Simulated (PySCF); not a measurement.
# Solver options tried on MgH⁺

Do solver options change the result for MgH⁺, or only the number of cycles?

Computed with PySCF 2.14.0. Level: each script names its method and basis.

3 further runs of the same task are left out: 3 that didn't finish.

### 1 Where the work starts

MgH⁺: 2 atoms, charge 1, spin multiplicity 1.

Bond lengths: Mg1–H2 2.041 Å.

### 2 The run that the others are compared with

input.py reads:

```python
from pyscf import gto, scf
from pyscf.hessian import thermo

mol = gto.M(
    atom='Mg 0 0 0; H 0 0 2.041',
    basis='minao',
    charge=1,
    spin=0,
    verbose=4,
)
mf = scf.RHF(mol)
mf.kernel()
hess = mf.Hessian().kernel()
print('wavenumber (cm^-1) =', thermo.harmonic_analysis(mol, hess)['freq_wavenumber'].round(1))
mf.dip_moment()
print('orbital energies (hartree):', mf.mo_energy[..., max(0, mol.nelec[1]-3):mol.nelec[0]+3].round(4))
```

On the command line:

```console
$ OMP_NUM_THREADS=1 python input.py
```

The log of this run is left out.

It gives: E(SCF) = -199.852929 Eh, 5 cycles, wavenumbers 753 cm⁻¹.

The bond length is a typed value, not an optimised one, so the wavenumber is not that of the minimum. The dipole of an ion depends on the origin.

### 3 Level shift 0.1 hartree

Run 1 changes level shift: none → 0.1 hartree.

Edit input.py of step 2 so:

```diff
@@ -11,2 +11,3 @@
 mf = scf.RHF(mol)
+mf.level_shift = 0.1
 mf.kernel()
```

On the command line:

```console
$ OMP_NUM_THREADS=1 python input.py
```

The program printed:

```text
PySCF version 2.14.0

[INPUT] verbose = 4
[INPUT] num. atoms = 2
[INPUT] num. electrons = 12
[INPUT] charge = 1
[INPUT] spin (= nelec alpha-beta = 2S) = 0
[INPUT] symmetry False subgroup None
[INPUT] Mole.unit = angstrom
[INPUT] Symbol           X                Y                Z      unit          X                Y                Z       unit  Magmom
[INPUT]  1 Mg     0.000000000000   0.000000000000   0.000000000000 AA    0.000000000000   0.000000000000   0.000000000000 Bohr   0.0
[INPUT]  2 H      0.000000000000   0.000000000000   2.041000000000 AA    0.000000000000   0.000000000000   3.856931020237 Bohr   0.0

nuclear repulsion = 3.11128198483097
number of shells = 3
number of NR pGTOs = 50
number of NR cGTOs = 7
basis = minao
ecp = {}

******** <class 'pyscf.scf.hf.RHF'> ********
method = RHF
initial guess = minao
damping factor = 0
level_shift factor = 0.1
DIIS = <class 'pyscf.scf.diis.CDIIS'>
diis_start_cycle = 1
diis_space = 8
diis_damp = 0
SCF conv_tol = 1e-09
SCF conv_tol_grad = None
SCF max_cycles = 50
direct_scf = True
direct_scf_tol = 1e-13
Set gradient conv threshold to 3.16228e-05
Initial guess from minao.
init E= -200.018855226371
  HOMO = -0.371874898407598  LUMO = -0.045608801721478  gap/eV = 8.87815
cycle= 1 E= -199.832793035078  delta_E= 0.186  |g|= 0.126  |ddm|= 1.58
  HOMO = -0.608357618208455  LUMO = -0.146490295982  gap/eV = 12.56805
cycle= 2 E= -199.852589536214  delta_E= -0.0198  |g|= 0.0164  |ddm|= 0.421
  HOMO = -0.580153712026193  LUMO = -0.116559135724528  gap/eV = 12.61505
cycle= 3 E= -199.852911667166  delta_E= -0.000322  |g|= 0.00374  |ddm|= 0.049
  HOMO = -0.57949395653547  LUMO = -0.117276637562659  gap/eV = 12.57757
cycle= 4 E= -199.852928627536  delta_E= -1.7e-05  |g|= 0.000782  |ddm|= 0.0115
  HOMO = -0.579572275909581  LUMO = -0.117176402596167  gap/eV = 12.58243
cycle= 5 E= -199.85292936511  delta_E= -7.38e-07  |g|= 0.000175  |ddm|= 0.00236
  HOMO = -0.579556994909632  LUMO = -0.117194110638548  gap/eV = 12.58153
cycle= 6 E= -199.852929402119  delta_E= -3.7e-08  |g|= 3.79e-05  |ddm|= 0.000534
  HOMO = -0.579556917765363  LUMO = -0.117194141311254  gap/eV = 12.58153
cycle= 7 E= -199.852929403851  delta_E= -1.73e-09  |g|= 8.2e-06  |ddm|= 0.000116
  HOMO = -0.579556885567266  LUMO = -0.117194156613922  gap/eV = 12.58153
cycle= 8 E= -199.852929403933  delta_E= -8.13e-11  |g|= 1.78e-06  |ddm|= 2.5e-05
  HOMO = -0.579557338108626  LUMO = -0.217194491856648  gap/eV = 9.86040
Extra cycle  E= -199.852929403937  delta_E= -4.09e-12  |g|= 1.56e-07  |ddm|= 7.55e-06
converged SCF energy = -199.852929403937
wavenumber (cm^-1) = [752.7]

WARN: System has nonzero charge 1; the dipole moment is origin-dependent.
Location of origin: [0. 0. 0.]

Dipole moment(X, Y, Z, Debye): -0.00000,  0.00000, -2.74842
orbital energies (hartree): [-2.6701 -2.6689 -0.5796 -0.2172]
```

Run time: 1.3 s. Hardware: 1 thread of Arm Neoverse V1, shared host.

Outcome: E(SCF) = -199.852929 Eh (no change), 8 cycles, wavenumbers 753 cm⁻¹.

### 4 Level shift 0.3 hartree

Run 2 changes level shift: none → 0.3 hartree.

Edit input.py of step 2 so:

```diff
@@ -11,2 +11,3 @@
 mf = scf.RHF(mol)
+mf.level_shift = 0.3
 mf.kernel()
```

On the command line:

```console
$ OMP_NUM_THREADS=1 python input.py
```

The program printed:

```text
[... 24 set-up lines left out, the same as in an earlier log ...]
level_shift factor = 0.3
[... 11 set-up lines left out, the same as in an earlier log ...]
init E= -200.018855226371
  HOMO = -0.38440698520023  LUMO = 0.0681753877512146  gap/eV = 12.31539
cycle= 1 E= -199.807739309593  delta_E= 0.211  |g|= 0.184  |ddm|= 1.46
  HOMO = -0.611047261749456  LUMO = 0.0273026890227189  gap/eV = 17.37039
cycle= 2 E= -199.84595646067  delta_E= -0.0382  |g|= 0.0748  |ddm|= 0.447
  HOMO = -0.581916041358868  LUMO = 0.0867806885290259  gap/eV = 18.19616
cycle= 3 E= -199.851441597893  delta_E= -0.00549  |g|= 0.0345  |ddm|= 0.153
  HOMO = -0.579033527982229  LUMO = 0.0814879527037092  gap/eV = 17.97370
cycle= 4 E= -199.852633645665  delta_E= -0.00119  |g|= 0.0153  |ddm|= 0.0733
  HOMO = -0.579708504326731  LUMO = 0.0829228013314976  gap/eV = 18.03112
cycle= 5 E= -199.852868240509  delta_E= -0.000235  |g|= 0.00696  |ddm|= 0.0323
  HOMO = -0.579687481984711  LUMO = 0.0829178294749345  gap/eV = 18.03041
cycle= 6 E= -199.852916658751  delta_E= -4.84e-05  |g|= 0.00317  |ddm|= 0.0147
  HOMO = -0.57954448264985  LUMO = 0.0827955810210398  gap/eV = 18.02319
cycle= 7 E= -199.852926796581  delta_E= -1.01e-05  |g|= 0.00143  |ddm|= 0.00676
  HOMO = -0.579558467627602  LUMO = 0.082806694747831  gap/eV = 18.02387
cycle= 8 E= -199.852928868686  delta_E= -2.07e-06  |g|= 0.00065  |ddm|= 0.00305
  HOMO = -0.579558441618004  LUMO = 0.0828068383848816  gap/eV = 18.02388
cycle= 9 E= -199.852929293966  delta_E= -4.25e-07  |g|= 0.000294  |ddm|= 0.00138
  HOMO = -0.5795573385597  LUMO = 0.0828060651061774  gap/eV = 18.02383
cycle= 10 E= -199.852929381359  delta_E= -8.74e-08  |g|= 0.000133  |ddm|= 0.000627
  HOMO = -0.579556828684108  LUMO = 0.0828058078727079  gap/eV = 18.02381
cycle= 11 E= -199.852929399306  delta_E= -1.79e-08  |g|= 6.04e-05  |ddm|= 0.000284
  HOMO = -0.579556961886073  LUMO = 0.0828059186044462  gap/eV = 18.02381
cycle= 12 E= -199.852929402985  delta_E= -3.68e-09  |g|= 2.74e-05  |ddm|= 0.000129
  HOMO = -0.579556902590167  LUMO = 0.0828058725066703  gap/eV = 18.02381
cycle= 13 E= -199.852929403741  delta_E= -7.56e-10  |g|= 1.24e-05  |ddm|= 5.83e-05
  HOMO = -0.579560369158311  LUMO = -0.217196331453002  gap/eV = 9.86043
Extra cycle  E= -199.852929403935  delta_E= -1.94e-10  |g|= 1.09e-06  |ddm|= 5.26e-05
converged SCF energy = -199.852929403935
wavenumber (cm^-1) = [752.7]

WARN: System has nonzero charge 1; the dipole moment is origin-dependent.
Location of origin: [0. 0. 0.]

Dipole moment(X, Y, Z, Debye):  0.00000,  0.00000, -2.74844
orbital energies (hartree): [-2.6701 -2.6689 -0.5796 -0.2172]
```

Run time: 1.3 s. Hardware: 1 thread of Arm Neoverse V1, shared host; peak memory 0.14 GiB.

This run: E(SCF) = -199.852929 Eh (no change), 13 cycles, wavenumbers 753 cm⁻¹.

### 5 All runs together

```csv
run,E(SCF) (hartree),from base (eV),cycles,gap (eV),after the SCF
base,-199.852929,0,5,9.86,highest mode 753 cm⁻¹
level shift 0.1 hartree,-199.852929,0.0000,8,9.86,highest mode 753 cm⁻¹
level shift 0.3 hartree,-199.852929,0.0000,13,9.86,highest mode 753 cm⁻¹
```

Wall time on 1 thread of Arm Neoverse V1, shared host, start-up included: base 1.4 s; level shift 0.1 hartree 1.3 s; level shift 0.3 hartree 1.3 s.

Distance from each run's final energy (log10 hartree) by cycle:

```csv
run,cycle 1,cycle 2,cycle 3,cycle 5,cycle 8,cycle 12
base,-2.2,-4.2,-8.3,< -11,done,done
level shift 0.1 hartree,-1.7,-3.5,-4.8,-7.4,< -11,done
level shift 0.3 hartree,-1.3,-2.2,-2.8,-4.2,-6.3,-9.0
```

**Reading.** With level shift 0.1 hartree or level shift 0.3 hartree the SCF ends at the base energy. The base needs 5 cycles and the run with level shift 0.3 hartree needs 13.
